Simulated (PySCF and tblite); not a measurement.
Values are calculated unless marked as measured or tabulated.
4 constitutional isomers of C₄H₁₀O:

| isomer | SMILES |
| --- | --- |
| A | [CH3:1][CH2:2][CH2:3][O:4][CH3:5] |
| B | [CH3:1][O:2][CH:3]([CH3:4])[CH3:5] |
| C | [CH3:1][CH2:2][O:3][CH2:4][CH3:5] |
| D | [CH3:1][CH2:2][CH2:3][CH2:4][OH:5] |

Each isomer is a Boltzmann average at 298.15 K over at most 6 conformers: GFN2-xTB geometries, energies PBE0/def2-TZVP (IEF-PCM, chloroform) (D3(BJ) added where defined), GIAO shieldings wB97X-D/pcSseg-1 (IEF-PCM, chloroform), GFN2-xTB thermal terms. Programs: PySCF with density fitting and tblite.

What shifts does each isomer give (ppm)?


A: ¹H (against TMS): 3.57 (H5, 3H), 3.41 (H3, 2H), 1.54 (H2, 2H), 0.98 (H1, 3H). ¹³C (against TMS): 78.7 (C3), 61.7 (C5), 27.4 (C2), 13.2 (C1).

B: ¹H (against TMS): 3.58 (H1, 3H), 3.43 (H3, 1H), 1.16 (H4/H5, 6H). ¹³C (against TMS): 77.2 (C3), 59.2 (C1), 24.1 (C4/C5).

C: ¹H (against TMS): 3.63 (H2/H4, 4H), 1.27 (H1/H5, 6H). ¹³C (against TMS): 70.6 (C2/C4), 18.4 (C1/C5).

D: ¹H (against TMS): 3.88 (H4, 2H), 1.42 (H3, 2H), 1.31 (H2, 2H), 1.04 (H1, 3H). ¹³C (against TMS): 68.3 (C4), 40.7 (C3), 22.9 (C2), 16.9 (C1). H not on carbon is left out.

Shifts are unscaled: against experiment ¹³C can be off by 15 ppm or more and ¹H by 0.8 ppm. At least one structure keeps an imaginary mode at the tight-binding level. The cap on conformers cut off some of the population, so the set may be incomplete.

Cost: the run behind this (15 atoms in its input) took 6.5 min on one thread of Intel Xeon 6975P-C, with a peak memory of 0.82 GiB. The host was shared with other jobs.
